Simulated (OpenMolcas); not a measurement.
# A workflow on quartet CH3O

Wanted: the energy (UHF/STO-3G), then a single-point energy (CASSCF(3,3)/STO-3G), then a single-point energy (CASPT2(3,3)/STO-3G), then a single-point energy (NEVPT2(3,3)/STO-3G), then a single-point energy (MRCI(3,3)/STO-3G) of quartet CH3O. 

The results are computed with OpenMolcas 26.06.

## Step 1: The structure to begin with

The species is CH3O (5 atoms), meant as a quartet with charge 0. As SMILES of the parent species, `[CH2]O`. The coordinates come from a PBE0-D4/def2-TZVP relaxation. This is one conformer, not always the lowest. That shape belongs to the parent species and isn't relaxed for this state.

Bond lengths: C1–O2 1.357 Å, C1–H3 1.080 Å, C1–H4 1.084 Å, O2–H5 0.960 Å. Angles: C1–O2–H5 109.6°, O2–C1–H3 113.9°, O2–C1–H4 119.2°, H3–C1–H4 121.2°.

## Step 2: A single-point energy at UHF/STO-3G (run 1)

File step1.input:

```
&GATEWAY
  BasLib
  $CurrDir
  Coord
  5
  bohr
  C     -0.61831839    -0.59261811     0.03817247
  O      0.50909222     1.70207632     0.22714508
  H     -2.59875137    -0.50361201    -0.44635331
  H      0.51835188    -2.22912094    -0.43463701
  H      2.28373402     1.48400193     0.53743811
  Basis
  STO-3G
  Group
  NoSym

&SEWARD

&SCF
  UHF
  Spin
  4
  Scramble
  0.25
  PrOrbitals
  1 1
```

The basis set STO-3G is read from a file made from the Basis Set Exchange's data (not shown).

On the command line:

```sh
export MOLCAS_MEM=1860
pymolcas step1.input > step1.log
```

Log:

```text
--- Start Module: gateway ---
[...]
--- Stop Module: gateway /rc=_RC_ALL_IS_WELL_ ---
--- Start Module: seward ---
[...]
      Basis functions           13
--- Stop Module: seward /rc=_RC_ALL_IS_WELL_ ---
--- Start Module: scf ---
[...]
       Convergence after  34 Iterations
[...]
::    Total SCF energy                               -112.4899944982
[...]
      Total spin, S                                     1.5048723240
[...]
      Total electronic charge=   17.000000
      Total            charge=   -0.000000
[...]
      Dipole Moment (debye):
      Origin of the operator (angstrom)=    0.0158    0.3217    0.0639
                   X= -6.3114E-01               Y= -3.7634E-01               Z= -2.2226E-01           Total=  7.6770E-01
      Quadrupole Moment (debye*angstrom):
[...]
--- Stop Module: scf /rc=_RC_ALL_IS_WELL_ ---
[...]
```

It took 1.3 s on 1 thread of Intel Xeon 6975P-C (Granite Rapids), shared host; peak memory 0.37 GiB.

## Step 3: The energy at CASSCF(3,3)/STO-3G (run 2)

File step2.input:

```
&GATEWAY
BASLIB=$CurrDir
COORD
5
bohr
C     -0.61831839    -0.59261811     0.03817247
O      0.50909222     1.70207632     0.22714508
H     -2.59875137    -0.50361201    -0.44635331
H      0.51835188    -2.22912094    -0.43463701
H      2.28373402     1.48400193     0.53743811
BASIS=STO-3G
GROUP=NoSym
&SEWARD
&RASSCF
FILEORB=$CurrDir/step1.UnaOrb
SPIN=4
NACTEL=3 0 0
INACTIVE=7
RAS2=3
ORBLISTING=Nothing
ORBAPPEAR=Compact
```

The basis set STO-3G is read from a file made from the Basis Set Exchange's data (not shown).

On the command line:

```sh
export MOLCAS_MEM=1860
pymolcas step2.input > step2.log
```

Log:

```text
--- Start Module: gateway ---
[...]
--- Stop Module: gateway /rc=_RC_ALL_IS_WELL_ ---
--- Start Module: seward ---
[...]
      Basis functions           13
--- Stop Module: seward /rc=_RC_ALL_IS_WELL_ ---
--- Start Module: rasscf ---
[...]
      Number of active orbitals                  3
[...]
      Spin quantum number                      1.5
[...]
      Active orbitals                            3
[...]
      Number of CSFs                             1
[...]
      Number of root(s) required                 1
[...]
      Convergence after 14 iterations
[...]
      printout of CI-coefficients larger than  0.05 for root  1
      energy=    -112.484071
      conf/sym  111     Coeff  Weight
             1  uuu   1.00000 1.00000
      Natural orbitals and occupation numbers for root  1
      sym 1:   1.000000   1.000000   1.000000
      ************************************************************************************************************************
      *                                                    Final results                                                     *
[...]
::    RASSCF root number  1 Total energy:   -112.48407111
[...]
      Total electronic charge=   17.000000
      Total            charge=   -0.000000
[...]
      Dipole Moment (debye):
      Origin of the operator (angstrom)=    0.0158    0.3217    0.0639
                   X= -7.6198E-01               Y= -4.7224E-01               Z= -2.5435E-01           Total=  9.3184E-01
      Quadrupole Moment (debye*angstrom):
[...]
--- Stop Module: rasscf /rc=_RC_ALL_IS_WELL_ ---
[...]
```

It took 1.2 s on 1 thread of Intel Xeon 6975P-C (Granite Rapids), shared host; peak memory 0.37 GiB.

## Step 4: The energy at CASPT2(3,3)/STO-3G (run 3)

File step3.input:

```
>>> EXPORT MOLCAS_PRINT=2
&gateway
baslib = $CurrDir
coord
5
bohr
C     -0.61831839    -0.59261811     0.03817247
O      0.50909222     1.70207632     0.22714508
H     -2.59875137    -0.50361201    -0.44635331
H      0.51835188    -2.22912094    -0.43463701
H      2.28373402     1.48400193     0.53743811
basis = STO-3G
group = NoSym
&seward
&rasscf
fileorb = $CurrDir/step2.RasOrb
spin = 4
nactel = 3 0 0
inactive = 7
ras2 = 3
orblisting = Nothing
orbappear = Compact
&caspt2
imaginary = 0.1
frozen = 2
```

The basis set STO-3G is read from a file made from the Basis Set Exchange's data (not shown).

On the command line:

```sh
export MOLCAS_MEM=1860
pymolcas step3.input > step3.log
```

Log:

```text
--- Start Module: gateway ---
[...]
--- Stop Module: gateway /rc=_RC_ALL_IS_WELL_ ---
[...]
      Basis functions           13
[...]
--- Start Module: rasscf ---
[...]
      Number of active orbitals                  3
[...]
      Spin quantum number                      1.5
[...]
      Active orbitals                            3
[...]
      Number of CSFs                             1
[...]
      Number of root(s) required                 1
[...]
      Convergence after  4 iterations
[...]
      printout of CI-coefficients larger than  0.05 for root  1
      energy=    -112.484071
      conf/sym  111     Coeff  Weight
             1  uuu   1.00000 1.00000
      Natural orbitals and occupation numbers for root  1
      sym 1:   1.000000   1.000000   1.000000
      ************************************************************************************************************************
      *                                                    Final results                                                     *
[...]
::    RASSCF root number  1 Total energy:   -112.48407111
[...]
      Total electronic charge=   17.000000
      Total            charge=   -0.000000
[...]
      Dipole Moment (debye):
      Origin of the operator (angstrom)=    0.0158    0.3217    0.0639
                   X= -7.6196E-01               Y= -4.7223E-01               Z= -2.5435E-01           Total=  9.3181E-01
      Quadrupole Moment (debye*angstrom):
[...]
--- Stop Module: rasscf /rc=_RC_ALL_IS_WELL_ ---
--- Start Module: caspt2 ---
[...]
 ###    WARNING: User changed nr of frozen orbitals.                         ###
 ###############################################################################
[...]
      E2 (Variational):          -0.0551450195
      Total energy:            -112.5392161254
[...]
      Reference weight:           0.97778
[...]
::    CASPT2 Root  1     Total energy:   -112.53921613
[...]
--- Stop Module: caspt2 /rc=_RC_ALL_IS_WELL_ ---
[...]
```

Run time: 1.1 s. Hardware: 1 thread of Intel Xeon 6975P-C (Granite Rapids), shared host; peak memory 0.37 GiB.

## Step 5: A single-point energy at NEVPT2(3,3)/STO-3G (run 4)

File step4.input:

```
* CH3O NEVPT2

&GATEWAY
  BASLIB
  $CurrDir
  COORD
  5
  bohr
  C     -0.61831839    -0.59261811     0.03817247
  O      0.50909222     1.70207632     0.22714508
  H     -2.59875137    -0.50361201    -0.44635331
  H      0.51835188    -2.22912094    -0.43463701
  H      2.28373402     1.48400193     0.53743811
  BASIS
  STO-3G
  GROUP
  NoSym

&SEWARD

&RASSCF
  FILEORB
  $CurrDir/step2.RasOrb
  SPIN
  4
  NACTEL
  3 0 0
  INACTIVE
  7
  RAS2
  3
  ORBLISTING
  Nothing
  ORBAPPEAR
  Compact

&CASPT2
  SC-NEVPT2
  FROZEN
  2
```

The basis set STO-3G is read from a file made from the Basis Set Exchange's data (not shown).

On the command line:

```sh
export MOLCAS_MEM=1860
pymolcas step4.input > step4.log
```

Log:

```text
--- Start Module: gateway ---

                                              &GATEWAY

                       available to each process: 1.9 GB of memory, 1 thread

 Basis Set     1 Label: C.STO-3G
 Basis set is read from library:.
 basistype.tbl is not found

 Basis Set     2 Label: O.STO-3G
 Basis set is read from library:.
 basistype.tbl is not found

 Basis Set     3 Label: H.STO-3G
 Basis set is read from library:.
 basistype.tbl is not found

++    Symmetry information:
      ---------------------

                    Character Table for C1

                             E
                    a        1  x, y, xy, Rz, z, xz, Ry, yz, Rx, I
--

++    Basis set information:
      ----------------------

      Basis set label: C.STO-3G.........

      Electronic valence basis set:
      ------------------
      Associated Effective Charge   6.000000 au
      Associated Actual Charge      6.000000 au
      Nuclear Model: Point charge

      Shell  nPrim  nBasis  Cartesian Spherical Contaminant
         s       6       2        X
[... 131 lines left out ...]
      Nuclear repulsion energy =   35.44444854
[... 76 lines left out ...]
      Convergence after  4 iterations
[... 10 lines left out ...]
      printout of CI-coefficients larger than  0.05 for root  1
[... 1 line left out ...]
      conf/sym  111     Coeff  Weight
[... 6 lines left out ...]
      *                                                    Final results                                                     *
[... 6 lines left out ...]
      RASSCF energy for state  1                   -112.48407111
[... 12 lines left out ...]
::    RASSCF root number  1 Total energy:   -112.48407111
[... 29 lines left out ...]
      Dipole Moment (debye):
[... 28 lines left out ...]
      Spin density orbitals for root   1 are written to the SPDORB.1 file
[... 56 lines left out ...]
      Imaginary shift                            0.00
[... 11 lines left out ...]
++ NEVPT2 computation for group   1

********************************************************************************
 Multi-State initialization phase begins for group   1
--------------------------------------------------------------------------------
********************************************************************************
 Compute H0 matrices for state    1
--------------------------------------------------------------------------------
--------------------------------------------------------------------------------
 H0 matrices have been computed.

********************************************************************************
  NEVPT2 EQUATION SOLUTION
--------------------------------------------------------------------------------
 ###############################################################################
 ###    Location: AixRd                                                      ###
 ###    File: LUCIEX                                                         ###
 ###    Premature abort while reading buffer from disk                       ###
 ###    End of file reached                                                  ###
 ###############################################################################

--- Stop Module: caspt2 /rc=-6 ---

.########################.
.# Non-zero return code #.
.########################.

    Timing: Wall=0.92 User=0.66 System=0.26
```

It took 1.1 s on 1 thread of Intel Xeon 6975P-C (Granite Rapids), shared host; peak memory 0.37 GiB.

The program stopped with an error.

## Step 6: The energy at MRCI(3,3)/STO-3G (run 5)

File step5.inp:

```
&GATEWAY
BasLib
$CurrDir
Coord
5
bohr
C     -0.61831839    -0.59261811     0.03817247
O      0.50909222     1.70207632     0.22714508
H     -2.59875137    -0.50361201    -0.44635331
H      0.51835188    -2.22912094    -0.43463701
H      2.28373402     1.48400193     0.53743811
Basis
STO-3G
Group
NoSym
&SEWARD
&RASSCF
FileOrb
$CurrDir/step2.RasOrb
Spin
4
Nactel
3 0 0
Inactive
7
Ras2
3
OrbListing
Nothing
OrbAppear
Compact
&MOTRA
LumOrb
Frozen
2
&GUGA
Electrons
13
Spin
4
Inactive
5
Active
3
CIAll
1
&MRCI
SDCI
```

The basis set STO-3G is read from a file made from the Basis Set Exchange's data (not shown).

On the command line:

```sh
export MOLCAS_MEM=1860
pymolcas step5.inp > step5.log
```

Log:

```text
--- Start Module: gateway ---
[...]
--- Stop Module: gateway /rc=_RC_ALL_IS_WELL_ ---
[...]
      Basis functions           13
[...]
      Number of active orbitals                  3
[...]
      Spin quantum number                      1.5
[...]
      Active orbitals                            3
[...]
      Number of CSFs                             1
[...]
      Number of root(s) required                 1
[...]
      Convergence after  4 iterations
[...]
      printout of CI-coefficients larger than  0.05 for root  1
      energy=    -112.484071
      conf/sym  111     Coeff  Weight
             1  uuu   1.00000 1.00000
      Natural orbitals and occupation numbers for root  1
      sym 1:   1.000000   1.000000   1.000000
      ************************************************************************************************************************
      *                                                    Final results                                                     *
[...]
::    RASSCF root number  1 Total energy:   -112.48407111
[...]
      Dipole Moment (debye):
      Origin of the operator (angstrom)=    0.0158    0.3217    0.0639
                   X= -7.6196E-01               Y= -4.7223E-01               Z= -2.5435E-01           Total=  9.3181E-01
      Quadrupole Moment (debye*angstrom):
[...]
      *** WARNING: Default frozen orbitals is overwritten by user input.
      *** Default values:   2
[...]
--- Start Module: guga ---
[...]
--- Stop Module: guga /rc=_RC_ALL_IS_WELL_ ---
--- Start Module: mrci ---
[...]
       (But an ACPF correction will be computed)
       USE THE DEFAULT ACPF G-VALUE GFAC=  0.15384615384615385
[...]
                      CI ENERGY:  -112.56300384
[...]
                ACPF CORRECTION:    -0.00375713
[...]
      Total electronic charge=   17.000000
      Total            charge=   -0.000000
[...]
     ACPF CORRECTION:     -0.00375713
[...]
  CI State   1     Total energy:   -112.56300384     QDav:     -0.00447901     QACPF:     -0.00375713
[...]
--- Stop Module: mrci /rc=_RC_ALL_IS_WELL_ ---
[...]
```

Wall time 1.2 s (1 thread of Intel Xeon 6975P-C (Granite Rapids), shared host); peak memory 0.37 GiB.

## Step 7: What came out

| quantity | value |
| --- | --- |
| run 1, UHF/STO-3G: total energy | -112.48999 Eh |
| run 1, UHF/STO-3G: dipole moment | 0.77 D |
| run 1, UHF/STO-3G: ⟨S²⟩ | 3.770 |
| run 2, CASSCF(3,3)/STO-3G: total energy | -112.48407 Eh |
| run 2, CASSCF(3,3)/STO-3G: dipole moment (CASSCF density) | 0.93 D |
| run 3, CASPT2(3,3)/STO-3G: total energy | -112.53922 Eh |
| run 3, CASPT2(3,3)/STO-3G: dipole moment (CASSCF density) | 0.93 D |
| run 5, MRCI(3,3)/STO-3G: total energy | -112.56300 Eh |
| run 5, MRCI(3,3)/STO-3G: dipole moment (CASSCF density) | 0.93 D |
| run 4, NEVPT2(3,3)/STO-3G | no result (crashed) |

Mulliken charges (run 1, UHF/STO-3G) run from -0.12 on H5 to +0.08 on O2. Mulliken charges (run 5, MRCI(3,3)/STO-3G) of the CASSCF density run from -0.13 on H5 to +0.08 on O2. 1 of the 5 runs gave no usable result.
